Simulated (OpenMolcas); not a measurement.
# A workflow on HCl (SMILES Cl), part 2 of 2

OpenMolcas 26.06.

## 4. A single-point energy at MRACPF(8,5)/3-21G (run 9)

Input file step9.input:

```
&GATEWAY
BasLib = $CurrDir
Coord
2
angstrom
Cl       0.819009      -0.267753       0.421205
H       -0.546000       0.178500      -0.280800
Basis = 3-21G
Group = NoSym
&SEWARD
&RASSCF
FileOrb = $CurrDir/step2.RasOrb
Spin = 1
Nactel = 8 0 0
Inactive = 5
Ras2 = 5
OrbListing = Nothing
&MOTRA
LumOrb
Frozen = 5
&GUGA
Electrons = 8
Spin = 1
Inactive = 0
Active = 5
CIAll = 1
&MRCI
ACPF
```

The basis set 3-21G is read from a file made from the Basis Set Exchange's data (not shown).

On the command line:

```
$ export MOLCAS_MEM=1860
$ pymolcas step9.input > step9.log
```

The program printed:

```text
--- Start Module: gateway ---

                                              &GATEWAY

                       available to each process: 1.9 GB of memory, 1 thread

 Basis Set     1 Label: CL.3-21G
 Basis set is read from library:.
 basistype.tbl is not found

 Basis Set     2 Label: H.3-21G
 Basis set is read from library:.
 basistype.tbl is not found

++    Symmetry information:
      ---------------------

                    Character Table for C1

                             E
                    a        1  x, y, xy, Rz, z, xz, Ry, yz, Rx, I
--

++    Basis set information:
      ----------------------

      Basis set label: CL.3-21G.........

      Electronic valence basis set:
      ------------------
      Associated Effective Charge  17.000000 au
      Associated Actual Charge     17.000000 au
      Nuclear Model: Point charge

      Shell  nPrim  nBasis  Cartesian Spherical Contaminant
         s       9       4        X
         p       6       3        X

      Basis set label: H.3-21G.........

      Electronic valence basis set:
      ------------------
      Associated Effective Charge   1.000000 au
      Associated Actual Charge      1.000000 au
      Nuclear Model: Point charge

      Shell  nPrim  nBasis  Cartesian Spherical Contaminant
         s       3       2        X
--

++    Molecular structure info:
      -------------------------

                    ************************************************
                    **** Cartesian Coordinates / bohr, angstrom ****
                    ************************************************

     Center  Label                x              y              z                     x              y              z
        1      CL1              1.547703      -0.505980       0.795962              0.819009      -0.267753       0.421205
        2      H2              -1.031790       0.337316      -0.530635             -0.546000       0.178500      -0.280800
--

            Nuclear Potential Energy              5.62778382 au

--- Stop Module: gateway /rc=_RC_ALL_IS_WELL_ ---

--- Start Module: seward ---

                                              &SEWARD

                       available to each process: 1.9 GB of memory, 1 thread

               SEWARD will generate:
                  Multipole Moment integrals up to order  2
                  Kinetic Energy integrals
                  Nuclear Attraction integrals (point charge)
                  One-Electron Hamiltonian integrals
                  Velocity integrals
                  Orbital angular momentum around (  1.4754  -0.4824   0.7588 )
                  Velocity quadrupole around (  1.4754  -0.4824   0.7588 )
                  Two-Electron Repulsion integrals

                   Integrals are discarded if absolute value <: 1.00E-14
                   Integral cutoff threshold is set to       <: 1.00E-16

            Nuclear Potential Energy              5.62778382 au

      Basis set specifications :
      Symmetry species         a
      Basis functions           15

--- Stop Module: seward /rc=_RC_ALL_IS_WELL_ ---

--- Start Module: rasscf ---

                                              &RASSCF

                       available to each process: 1.9 GB of memory, 1 thread

      Header of the ONEINT file:
      --------------------------

      OrdInt status: non-squared

      Cartesian coordinates in angstrom:
      -----------------------------------------------------
      No.  Label        X            Y            Z
      -----------------------------------------------------
       1   CL1        0.81900900  -0.26775300   0.42120500
       2   H2        -0.54600000   0.17850000  -0.28080000
      -----------------------------------------------------
      Nuclear repulsion energy =    5.62778382

++    Wave function specifications:
      -----------------------------

      Number of closed shell electrons          10
      Number of electrons in active shells       8
      Max number of holes in RAS1 space          0
      Max nr of electrons in RAS3 space          0
      Number of inactive orbitals                5
      Number of active orbitals                  5
      Number of secondary orbitals               5
      Spin quantum number                      0.0
      State symmetry                             1
--

++    Orbital specifications:
      -----------------------

      Symmetry species                           1
                                                 a
      Frozen orbitals                            0
      Inactive orbitals                          5
      Active orbitals                            5
      RAS1 orbitals                              0
      RAS2 orbitals                              5
      RAS3 orbitals                              0
      Secondary orbitals                         5
      Deleted orbitals                           0
      Number of basis functions                 15
--

++    CI expansion specifications:
      ----------------------------

      Number of CSFs                            15
      Number of spin combinations               15
      Number of determinants                    25
      Number of root(s) required                 1
      Root chosen for geometry opt.              1
      CI root used                               1

      highest root included in the CI            1
      max. size of the explicit Hamiltonian     15
--

++    Optimization specifications:
      ----------------------------

[... 20 lines left out ...]
                                         RASSCF iterations: Energy and convergence statistics
[... 8 lines left out ...]
      Convergence after  4 iterations
[... 7 lines left out ...]
      Note: transformation to natural orbitals
[... 2 lines left out ...]
      printout of CI-coefficients larger than  0.05 for root  1
      energy=    -457.871355
      conf/sym  11111     Coeff  Weight
[... 3 lines left out ...]
      Natural orbitals and occupation numbers for root  1
[... 3 lines left out ...]
      *                                                    Final results                                                     *
[... 2 lines left out ...]
++    Final optimization conditions:
[... 3 lines left out ...]
      RASSCF energy for state  1                   -457.87135464
[... 9 lines left out ...]
      Final state energy(ies):
[... 2 lines left out ...]
::    RASSCF root number  1 Total energy:   -457.87135464
      Von Neumann Entropy (Root   1) =  0.22641
[... 28 lines left out ...]
      Dipole Moment (debye):
[... 12 lines left out ...]
      Natural orbitals for root   1 are written to the RASORB.1 file
      Spin density orbitals for root   1 are written to the SPDORB.1 file
[... 9 lines left out ...]
      *** WARNING: Default frozen orbitals is overwritten by user input.
[... 14 lines left out ...]
      Nuclear repulsion energy =    5.62778382
[... 117 lines left out ...]
      Nuclear repulsion energy =    5.62778382
[... 21 lines left out ...]
      ENERGY CONVERGENCE THRESHOLD  1.00E-08
[... 84 lines left out ...]
                   ROOT      1              2              3
[... 12 lines left out ...]
          CONVERGENCE STATISTICS:
[... 6 lines left out ...]
  CONVERGENCE IN ENERGY.
[... 1 line left out ...]
               FINAL RESULTS FOR STATE NR   1
[... 1 line left out ...]
            REFERENCE CI ENERGY:  -457.87135464
         EXTRA-REFERENCE WEIGHT:     0.00456673
        ACPF CORRELATION ENERGY:    -0.04079438
                    ACPF ENERGY:  -457.91214902
[... 107 lines left out ...]
 NATURAL ORBITALS OF STATE NR.  1
[... 2 lines left out ...]
 NATURAL ORBITALS IN AO BASIS. IN EACH SYMMETRY,
 THE ORBITALS PRINTED ARE THOSE UP TO AND INCLUDING
 THE LAST ORBITAL WITH OCCUPATION NUMBER LARGER
 THAN THRORB =  0.0000100

                            SYMMETRY LABEL  1

     ORBITAL             1       2       3       4       5       6       7       8       9      10
     OCC.NO.         2.00000 2.00000 2.00000 2.00000 2.00000 1.99744 1.99701 1.99701 1.93472 0.06598

   1  CL1    1s       0.9860 -0.3075 -0.0038  0.0000 -0.0000  0.0743 -0.0000 -0.0000 -0.0040 -0.0151
[... 13 lines of this table left out ...]
  15  H2     1s      -0.0017  0.0107 -0.0095  0.0000 -0.0000 -0.0229  0.0000  0.0000  0.3386  0.6238

     ORBITAL            11      12      13      14      15
     OCC.NO.         0.00255 0.00255 0.00187 0.00074 0.00014

   1  CL1    1s       0.0000  0.0000  0.0668  0.0196  0.0014
[... 13 lines of this table left out ...]
  15  H2     1s      -0.0000 -0.0000  0.3049  0.3655  1.7107
  **********************************************************************

 MULLIKEN CHARGES FOR STATE NR  1

++    Molecular charges:
      ------------------

      Mulliken charges per centre and basis function type
      ---------------------------------------------------

                CL1     H2
      1s       5.9906  0.8113
      2px      3.4158  0.0000
      2pz      3.8452  0.0000
      2py      3.9372  0.0000
      Total   17.1887  0.8113

      N-E     -0.1887  0.1887

      Total electronic charge=   18.000000

      Total            charge=   -0.000000
--

  **********************************************************************

  SUMMARY OF ENERGIES:
                ROOT:       1
        TOTAL ENERGY:   -457.91214902

  Energies, machine-readable format:
  ACPF State   1     Total energy:   -457.91214902

  EXPECTATION VALUES OF VARIOUS OPERATORS:
 (Note: Electronic multipoles include a negative sign.)

    PROPERTY :MLTPL  0   COMPONENT:   1
     GAUGE ORIGIN:      0.00000000      0.00000000      0.00000000
             ROOT:       1
       ELECTRONIC:    -18.00000000
          NUCLEAR:     18.00000000
            TOTAL:     -0.00000000

    PROPERTY :MLTPLS 0   COMPONENT:   1
     GAUGE ORIGIN:      0.00000000      0.00000000      0.00000000
             ROOT:       1
       ELECTRONIC:    -18.00000000
          NUCLEAR:     18.00000000
            TOTAL:     -0.00000000

    PROPERTY :MLTPL  1   COMPONENT:   1
     GAUGE ORIGIN:      1.47544262     -0.48235635      0.75879974
             ROOT:       1
       ELECTRONIC:      0.73875345
          NUCLEAR:     -1.27881164
            TOTAL:     -0.54005819

    PROPERTY :MLTPL  1   COMPONENT:   2
     GAUGE ORIGIN:      1.47544262     -0.48235635      0.75879974
             ROOT:       1
       ELECTRONIC:     -0.24151558
          NUCLEAR:      0.41807309
            TOTAL:      0.17655751

    PROPERTY :MLTPL  1   COMPONENT:   3
     GAUGE ORIGIN:      1.47544262     -0.48235635      0.75879974
             ROOT:       1
       ELECTRONIC:      0.37993055
          NUCLEAR:     -0.65767491
            TOTAL:     -0.27774436

    PROPERTY :MLTPL  2   COMPONENT:   1
     GAUGE ORIGIN:      1.47544262     -0.48235635      0.75879974
             ROOT:       1
       ELECTRONIC:    -14.81306356
          NUCLEAR:      6.37498358
            TOTAL:     -8.43807998

    PROPERTY :MLTPL  2   COMPONENT:   2
     GAUGE ORIGIN:      1.47544262     -0.48235635      0.75879974
             ROOT:       1
       ELECTRONIC:      1.33785252
          NUCLEAR:     -2.08412952
            TOTAL:     -0.74627700

    PROPERTY :MLTPL  2   COMPONENT:   3
     GAUGE ORIGIN:      1.47544262     -0.48235635      0.75879974
             ROOT:       1
       ELECTRONIC:     -2.10458900
          NUCLEAR:      3.27856472
            TOTAL:      1.17397572

    PROPERTY :MLTPL  2   COMPONENT:   4
     GAUGE ORIGIN:      1.47544262     -0.48235635      0.75879974
             ROOT:       1
       ELECTRONIC:    -11.15818425
          NUCLEAR:      0.68135012
            TOTAL:    -10.47683413

    PROPERTY :MLTPL  2   COMPONENT:   5
     GAUGE ORIGIN:      1.47544262     -0.48235635      0.75879974
             ROOT:       1
       ELECTRONIC:      0.68803880
          NUCLEAR:     -1.07183860
            TOTAL:     -0.38379980

    PROPERTY :MLTPL  2   COMPONENT:   6
     GAUGE ORIGIN:      1.47544262     -0.48235635      0.75879974
             ROOT:       1
       ELECTRONIC:    -11.80316997
          NUCLEAR:      1.68611989
            TOTAL:    -10.11705008

    PROPERTY :KINETIC    COMPONENT:   1
     GAUGE ORIGIN:      0.00000000      0.00000000      0.00000000
             ROOT:       1
       ELECTRONIC:    457.33167117
          NUCLEAR:      0.00000000
            TOTAL:    457.33167117

    PROPERTY :ATTRACT    COMPONENT:   1
     GAUGE ORIGIN:      0.00000000      0.00000000      0.00000000
             ROOT:       1
       ELECTRONIC:  -1101.81256401
          NUCLEAR:      5.62778382
            TOTAL:  -1096.18478019

    PROPERTY :ATTRACTS   COMPONENT:   1
     GAUGE ORIGIN:      0.00000000      0.00000000      0.00000000
             ROOT:       1
       ELECTRONIC:  -1101.81256401
          NUCLEAR:      5.62778382
            TOTAL:  -1096.18478019

    PROPERTY :MLTPV  2   COMPONENT:   1
     GAUGE ORIGIN:      1.47544262     -0.48235635      0.75879974
             ROOT:       1
       ELECTRONIC:     19.67784536
          NUCLEAR:      0.00000000
            TOTAL:     19.67784536

    PROPERTY :MLTPV  2   COMPONENT:   2
     GAUGE ORIGIN:      1.47544262     -0.48235635      0.75879974
             ROOT:       1
       ELECTRONIC:     -0.25010821
          NUCLEAR:      0.00000000
            TOTAL:     -0.25010821

    PROPERTY :MLTPV  2   COMPONENT:   3
     GAUGE ORIGIN:      1.47544262     -0.48235635      0.75879974
             ROOT:       1
       ELECTRONIC:      0.39344753
          NUCLEAR:      0.00000000
            TOTAL:      0.39344753

    PROPERTY :MLTPV  2   COMPONENT:   4
     GAUGE ORIGIN:      1.47544262     -0.48235635      0.75879974
             ROOT:       1
       ELECTRONIC:     19.18909378
          NUCLEAR:      0.00000000
            TOTAL:     19.18909378

    PROPERTY :MLTPV  2   COMPONENT:   5
     GAUGE ORIGIN:      1.47544262     -0.48235635      0.75879974
             ROOT:       1
       ELECTRONIC:     -0.12862725
          NUCLEAR:      0.00000000
            TOTAL:     -0.12862725

    PROPERTY :MLTPV  2   COMPONENT:   6
     GAUGE ORIGIN:      1.47544262     -0.48235635      0.75879974
             ROOT:       1
       ELECTRONIC:     19.27534499
          NUCLEAR:      0.00000000
            TOTAL:     19.27534499

    PROPERTY :ONEHAM     COMPONENT:   1
     GAUGE ORIGIN:      0.00000000      0.00000000      0.00000000
             ROOT:       1
       ELECTRONIC:   -644.48089284
          NUCLEAR:      5.62778382
            TOTAL:   -638.85310901

    PROPERTY :ONEHAM 0   COMPONENT:   1
     GAUGE ORIGIN:      0.00000000      0.00000000      0.00000000
             ROOT:       1
       ELECTRONIC:   -644.48089284
          NUCLEAR:      5.62778382
            TOTAL:   -638.85310901

    PROPERTY :FCKINT     COMPONENT:   1
     GAUGE ORIGIN:      0.00000000      0.00000000      0.00000000
             ROOT:       1
       ELECTRONIC:   -294.87209544
          NUCLEAR:      0.00000000
            TOTAL:   -294.87209544

--- Stop Module: mrci /rc=_RC_ALL_IS_WELL_ ---

.##################.
.# Happy landing! #.
.##################.

    Timing: Wall=1.52 User=1.10 System=0.41
```

Wall time 1.8 s (1 thread of Arm Neoverse V1, shared host); peak memory 0.37 GiB.

## 5. All runs side by side

| run | level | active rule | inactive | energy (Eh) | dipole moment (D) of the reference | wall time |
| --- | --- | --- | --- | --- | --- | --- |
| 1 | HF/3-21G | – | – | -457.839795 | 2.01 | 1.6 s |
| 2 | CASSCF(8,5)/3-21G | full valence | 5 | -457.871355 | 1.52 | 1.6 s |
| 3 | CASPT2(8,5)/3-21G | full valence | 5 | -457.906624 | 1.52 | 1.6 s |
| 4 | CASPT2[IPEA 0](8,5)/3-21G | full valence | 5 | -457.907040 | 1.52 | 1.7 s |
| 5 | SC-NEVPT2(8,5)/3-21G | full valence | 5 | -457.902879 | 1.52 | 1.7 s |
| 6 | PC-NEVPT2(8,5)/3-21G | full valence | 5 | -457.903337 | 1.52 | 1.7 s |
| 7 | MC-PDFT[tPBE](8,5)/3-21G | full valence | 5 | -458.348940 | 1.52 | 1.8 s |
| 8 | MRCI(8,5)/3-21G | full valence | 5 | -457.911605 | 1.52 | 1.8 s |
| 9 | MRACPF(8,5)/3-21G | full valence | 5 | -457.912149 | 1.52 | 1.8 s |

## 6. Results

What follows sums up all 2 parts.

| quantity | value |
| --- | --- |
| run 9, MRACPF(8,5)/3-21G: total energy | -457.91215 Eh |
| run 9, MRACPF(8,5)/3-21G: dipole moment (CASSCF density) | 1.52 D |

Below the HF energy at the same shape and in the same basis (3-21G): CASSCF(8,5) -31.6 mEh; CASPT2(8,5) -66.8 mEh; CASPT2[IPEA 0](8,5) -67.2 mEh; SC-NEVPT2(8,5) -63.1 mEh; PC-NEVPT2(8,5) -63.5 mEh; MRCI(8,5) -71.8 mEh. Active-space methods hold only the correlation inside their space unless a perturbation or CI step follows. All runs together took 15 s, the longest 1.8 s.
